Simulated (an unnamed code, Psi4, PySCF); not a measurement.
Species: C2H4N, net charge 0, doublet state. SMILES: C1C[N]1
Coordinates optimised at B3LYP-D3(BJ)/def2-TZVP (unnamed code):
```xyz
7

C     -0.0055    -0.3400     0.7380
N      0.0239     0.9117    -0.0030
C     -0.0125    -0.3447    -0.7357
H     -0.9209    -0.5404     1.2869
H     -0.9331    -0.5486    -1.2745
H      0.9033    -0.5884     1.2783
H      0.8910    -0.5965    -1.2831
```
Charge 0, spin multiplicity 2.

Property: enthalpy of formation at 298 K, in kcal/mol. Set-up: dispersion terms only where a functional's name holds one; non-relativistic; 6-311+G** with 5d; no spin-orbit coupling; valence correlation only; six Cartesian d functions in 6-31G* and its kin unless marked 5d; UHF or UKS for open shells. CBS(X,Y): correlation extrapolated as X^-3; Hartree-Fock from the larger set. The bracket is a focal-point correction in the basis named. First-principles rows: single points at B3LYP-D3(BJ) geometries (unnamed code), with unscaled harmonic terms from B3LYP/6-31G* (unnamed code) at its own minima, enthalpies of formation by atomisation with measured atoms.

Coupled cluster (unnamed code) is a level with limits of its own, used here on species with T1 under 0.025 (0.045 for open shells) and stable references: RI-MP2/CBS(cc-pVTZ,cc-pVQZ)+[CCSD(T)-MP2]/cc-pVTZ.

Value to compare with, RI-MP2/CBS(cc-pVTZ,cc-pVQZ)+[CCSD(T)-MP2]/cc-pVTZ (unnamed code): 74.3 kcal/mol.

| level | program | enthalpy of formation at 298 K (kcal/mol) | difference |
|---|---|---|---|
| HF/3-21G | unnamed code | 305.8 | 231.5 |
| PBE/STO-3G | unnamed code | -52.7 | -127.0 |
| B3LYP/6-31G* | unnamed code | 69.8 | -4.5 |
| B3LYP/6-311+G** | unnamed code | 74.2 | -0.1 |
| wB97X-D/6-31G* | Psi4 | 69.3 | -5.0 |
| wB97X-D/6-311+G** | Psi4 | 74.3 | 0.0 |
| MP2/3-21G | unnamed code | 190.1 | 115.8 |
| MP2/6-311+G** | unnamed code | 107.8 | 33.5 |
| B3PW91/6-31G* (5d) | PySCF | 65.5 | -8.8 |
| wB97M-V/def2-TZVPD | unnamed code | 68.8 | -5.5 |

Among the 9 habitual levels, HF/3-21G lies farthest from RI-MP2/CBS(cc-pVTZ,cc-pVQZ)+[CCSD(T)-MP2]/cc-pVTZ (unnamed code) (231.5 kcal/mol); 3 of 9 lie above it, and their mean absolute difference is 58.5 kcal/mol, the median 8.8. One case shows no general order.

The levels are drawn from those run, B3LYP/6-31G* more often than the rest, none by its result; left out are runs that failed, that the program found above a lower state of the same kind, or whose <S^2> lies over 0.5 above the pure value.
